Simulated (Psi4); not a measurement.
# SiH3 (silyl radical) at UPBE/cc-pVTZ

What is the vertical ionisation energy of SiH3 (silyl radical) at UPBE/cc-pVTZ? 

The results are computed with Psi4 1.11.

## (1) Starting point

The species is SiH3 (4 atoms), meant as a doublet with charge 0. SMILES: `[SiH3]`. The coordinates come from a PBE0-D4/def2-TZVP relaxation.

Bond lengths: Si1–H2 1.486 Å, Si1–H3 1.486 Å, Si1–H4 1.486 Å. Angles: H2–Si1–H3 111.2°, H2–Si1–H4 111.2°, H3–Si1–H4 111.2°.

## (2) Energy and forces at UPBE/cc-pVTZ

Input file h3si.xyz:

```xyz
4
H3Si
Si     0.293780    -0.026900    -0.164030
H      0.559150     0.665300     1.123900
H     -0.224040    -1.401650     0.060130
H     -0.628890     0.763250    -1.019990
```

Input file h3si.py:

```python
import psi4

psi4.set_memory(1600000000)
psi4.set_num_threads(1)
psi4.core.set_output_file('output.dat', False)

with open('h3si.xyz') as f:
    atoms = ''.join(f.readlines()[2:])
molecule = psi4.geometry('0 2\n' + atoms + 'symmetry c1')

psi4.set_options({
    'reference': 'uks',
    'puream': True,
    'e_convergence': 1e-09,
    'd_convergence': 1e-08,
    'scf_type': 'pk',
    'dft_radial_points': 99,
    'dft_spherical_points': 590,
    'maxiter': 100,
})

energy_value = psi4.gradient('pbe/cc-pVTZ')
print('gradient / Eh bohr^-1')
print(energy_value.np.round(6))
```

Run with:

```sh
$ python h3si.py
```

output.dat:

```text
[...]
  Running in c1 symmetry.
[...]
  Nuclear repulsion =   15.603296005737015
[...]
  Multiplicity = 2
[...]
  Nalpha       = 9
  Nbeta        = 8
[...]
    Number of basis functions: 76
[...]
   @UKS iter   1:  -291.02050008529437   -2.55530e-01   4.25763e-03 DIIS/ADIIS
[...]
   @UKS iter  10:  -291.07866992518888   -9.09495e-13   1.04979e-09 DIIS
[...]
   @S^2 Observed:                7.528087648E-01
[...]
    Orbital Energies [Eh]
    ---------------------
    Alpha Occupied:
       1A    -65.437076     2A     -5.066164     3A     -3.480890
       4A     -3.475255     5A     -3.475255     6A     -0.489743
       7A     -0.321206     8A     -0.321205     9A     -0.195390
    Alpha Virtual:
      10A      0.007810    11A      0.007811    12A      0.014024
      13A      0.122114    14A      0.150433    15A      0.150433
      16A      0.166691    17A      0.166691    18A      0.207710
      19A      0.281024    20A      0.281025    21A      0.304504
      22A      0.349603    23A      0.512585    24A      0.512585
      25A      0.599627    26A      0.658887    27A      0.658887
[...]
  @UKS Final Energy:  -291.07866992518888
   => Energetics <=
    Nuclear Repulsion Energy =             15.6032960057370147
    One-Electron Energy =                -433.6325981490420531
    Two-Electron Energy =                 148.7431798534306608
    DFT Exchange-Correlation Energy =     -21.7925476353145271
    Empirical Dispersion Energy =           0.0000000000000000
    VV10 Nonlocal Energy =                  0.0000000000000000
    Total Energy =                       -291.0786699251888763
[...]
 Multipole Moments:
 ------------------------------------------------------------------------------------
     Multipole            Electronic (a.u.)      Nuclear  (a.u.)        Total (a.u.)
 ------------------------------------------------------------------------------------
 L = 1.  Multiply by 2.5417464519 to convert [e a0] to [Debye]
 Dipole X            :          0.9962465           -0.9933632            0.0028833
 Dipole Y            :         -0.0912233            0.0909574           -0.0002659
 Dipole Z            :         -0.5562621            0.5546458           -0.0016163
 Magnitude           :                                                    0.0033161
[...]
  -Total Gradient:
     Atom            X                  Y                   Z
    ------   -----------------  -----------------  -----------------
       1       -0.002793870777     0.000255353567     0.001559027402
       2       -0.000841866692    -0.001856310753    -0.003404828862
       3        0.001271958524     0.003721119624    -0.000534264214
       4        0.002364132822    -0.002120189755     0.002379843467
[...]
```

The script printed:

```text
gradient / Eh bohr^-1
[[-0.002794  0.000255  0.001559]
 [-0.000842 -0.001856 -0.003405]
 [ 0.001272  0.003721 -0.000534]
 [ 0.002364 -0.00212   0.00238 ]]
```

Wall time 11 s (1 thread of Intel Xeon 6975P-C (Granite Rapids), shared host); peak memory 0.94 GiB.

## (3) The singlet cation: the energy at PBE/cc-pVTZ

Input file h3si.py:

```python
import psi4

psi4.set_memory(1600000000)
psi4.set_num_threads(1)
psi4.core.set_output_file('output.dat', False)

m = psi4.geometry("""
1 1
Si     0.55516374    -0.05083363    -0.30997178
H      1.05664036     1.25723479     2.12386319
H     -0.42337424    -2.64873462     0.11362923
H     -1.18842986     1.44233346    -1.92750175
units bohr
symmetry c1
""")

psi4.set_options({
    'puream': True,
    'e_convergence': 1e-09,
    'd_convergence': 1e-08,
    'scf_type': 'pk',
    'dft_radial_points': 99,
    'dft_spherical_points': 590,
})

result = psi4.energy('pbe/cc-pVTZ', molecule=m)
print('E =', round(result, 9))
for k, v in sorted(psi4.core.scalar_variables().items()):
    print(f'{k:45s} {v:18.10f}')
```

Run with:

```sh
$ python h3si.py
```

output.dat:

```text
[...]
  Running in c1 symmetry.
[...]
  Nuclear repulsion =   15.603296027937279
[...]
  Multiplicity = 1
[...]
  Nalpha       = 8
  Nbeta        = 8
[...]
    Number of basis functions: 76
[...]
   @RKS iter   1:  -290.72554383692199    3.94260e-02   3.01063e-03 DIIS/ADIIS
[...]
   @RKS iter   8:  -290.75162946765448   -1.19257e-10   3.19606e-09 DIIS
[...]
    Orbital Energies [Eh]
    ---------------------
    Doubly Occupied:
       1A    -65.778638     2A     -5.401616     3A     -3.822066
       4A     -3.807485     5A     -3.807485     6A     -0.767303
       7A     -0.589125     8A     -0.589124
[...]
  @RKS Final Energy:  -290.75162946765448
   => Energetics <=
    Nuclear Repulsion Energy =             15.6032960279372794
    One-Electron Energy =                -428.3205833509092599
    Two-Electron Energy =                 143.4867958416144234
    DFT Exchange-Correlation Energy =     -21.5211379862969316
    Empirical Dispersion Energy =           0.0000000000000000
    VV10 Nonlocal Energy =                  0.0000000000000000
    Total Energy =                       -290.7516294676544817
[...]
 Multipole Moments:
 ------------------------------------------------------------------------------------
     Multipole            Electronic (a.u.)      Nuclear  (a.u.)        Total (a.u.)
 ------------------------------------------------------------------------------------
 L = 1.  Multiply by 2.5417464519 to convert [e a0] to [Debye]
 Dipole X            :          1.2617546           -0.9933632            0.2683914
 Dipole Y            :         -0.1155329            0.0909574           -0.0245755
 Dipole Z            :         -0.7045042            0.5546458           -0.1498584
 Magnitude           :                                                    0.3083755
[...]
```

On the terminal:

```text
E = -290.751629468
CURRENT ENERGY                                   -290.7516294677
CURRENT REFERENCE ENERGY                         -290.7516294677
DD SOLVATION ENERGY                                 0.0000000000
DFT FUNCTIONAL TOTAL ENERGY                      -290.7516294677
DFT TOTAL ENERGY                                 -290.7516294677
DFT VV10 ENERGY                                     0.0000000000
DFT XC ENERGY                                     -21.5211379863
GRID ELECTRONS ALPHA                                8.0000000030
GRID ELECTRONS BETA                                 8.0000000030
GRID ELECTRONS TOTAL                               16.0000000060
NUCLEAR REPULSION ENERGY                           15.6032960279
ONE-ELECTRON ENERGY                              -428.3205833509
PCM POLARIZATION ENERGY                             0.0000000000
PE ENERGY                                           0.0000000000
SCF ITERATION ENERGY                             -290.7516294677
SCF ITERATIONS                                      8.0000000000
SCF TOTAL ENERGY                                 -290.7516294677
TWO-ELECTRON ENERGY                               143.4867958416
XC GRID RADIAL POINTS                              99.0000000000
XC GRID SPHERICAL POINTS                          590.0000000000
XC GRID TOTAL POINTS                           224301.0000000000
```

It took 5.4 s on 1 thread of Intel Xeon 6975P-C (Granite Rapids), shared host; peak memory 0.94 GiB.

## (4) Summary of results

At UPBE/cc-pVTZ:

| quantity | value |
| --- | --- |
| doublet SiH3: total energy | -291.07867 Eh |
| doublet SiH3: dipole moment | 0.01 D |
| doublet SiH3: HOMO energy (highest over α and β) | -5.32 eV |
| doublet SiH3: LUMO energy (lowest over α and β) | -3.48 eV |
| doublet SiH3: ⟨S²⟩ | 0.753 |
| doublet SiH3: largest force on an atom | 0.204 eV/Å |
| singlet cation: total energy | -290.75163 Eh |
| singlet cation: HOMO energy | -16.03 eV |
| singlet cation: LUMO energy | -12.26 eV |
| singlet cation: HOMO–LUMO gap | 3.77 eV |
| vertical ionisation energy (to the singlet cation) | 8.899 eV |

Removing an electron at fixed nuclei costs 8.90 eV (859 kJ/mol). Only the singlet of the ionised species was computed; a triplet could lie lower.
